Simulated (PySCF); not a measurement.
## Structure elucidation problem

An unknown has the formula C₄H₅NO. Its calculated NMR data are:

1H NMR (400 MHz, computed): δ 5.36 (dd, J = 10.4, 6.1 Hz, 1H), 4.99 (ddd, J = 10.1, 8.1, 7.4 Hz, 1H), 4.72 (ddd, J = 10.3, 7.4, 6.4 Hz, 1H), 3.13 (dtd, J = 12.5, 10.3, 8.1 Hz, 1H), 2.86 (ddt, J = 12.5, 10.1, 6.3 Hz, 1H).

13C{1H} NMR (computed): δ 117.1 (C), 75.1 (CH2), 72.0 (CH), 30.4 (CH2).

All values are calculated (PySCF 2.14): PBE0-D3(BJ)/def2-SVP structure, GIAO KT2/pcSseg-2 shieldings, J: B3LYP/pcJ-1 (spin–dipole term only in couplings to heteroatoms). Gas phase, relativity neglected, one computed conformer.

References, each an isolated molecule treated in the same way: 1H and 13C against TMS.

Question: Which of these isomers gave the spectra?
A. Cc1cocn1
B. C[C@@]1(C#N)CO1
C. N#C[C@H]1CCO1

Answer: C. 

Rings plus π bonds: 3 (1 ring in the answer). 4 carbon signals for 4 carbons: no two carbons are equivalent. Carbon types of the structure: 1 × C, 1 × CH, 2 × CH2, which accounts for all hydrogens. δC 117.1: nitrile carbon; C≡N carbons fall here, among the sp2 signals but without a proton. δC 75.1: sp3 CH2 bonded to O; pulled downfield by the heteroatom. δC 72.0: sp3 CH bonded to O, α to a nitrile; the inductive effect lowers its shielding. δC 30.4: sp3 CH2 in a ring; saturated and bonded to C and H only. δH 5.36: hydrogen on an sp3 CH bonded to O, α to a nitrile; its carbon carries O, hence the downfield position. The protons at 3.13 and 2.86 share a coupling of 12.5 Hz (geminal). The protons at 4.72 and 4.99 share a coupling of 7.4 Hz (geminal).

The others: Cc1cocn1 would give 3 signals for carbon-bound and other non-exchanging H, not 5; C[C@@]1(C#N)CO1 would give 3 signals for carbon-bound and other non-exchanging H, not 5.

Multiplet labels drop couplings under 1 Hz and merge nearly equal ones. Unscaled 3J(H,H) at this level run about 10 % above measured values. Shifts are as computed. Against solution values, carbons near 30 ppm lie about +3 ppm off and those near 130 ppm about -1 ppm. Of 1211 compounds with measured shifts, 218 miss one by over three times the rms of a fit or turn the order of signals round; such compounds aren't used in these exercises. Only one conformer was computed, so three-bond couplings in flexible chains and rings are approximate.

Wall times with 11 atoms in the input: KT2/pcSseg-2 NMR shielding (3 runs), 29 s to 1.9 min each; B3LYP/pcJ-1 indirect spin-spin coupling, 52 s. They ran on one thread of AMD EPYC 9B45 (where recorded). Each time covers all that its run computed. Some hosts were shared, so the times are rough.
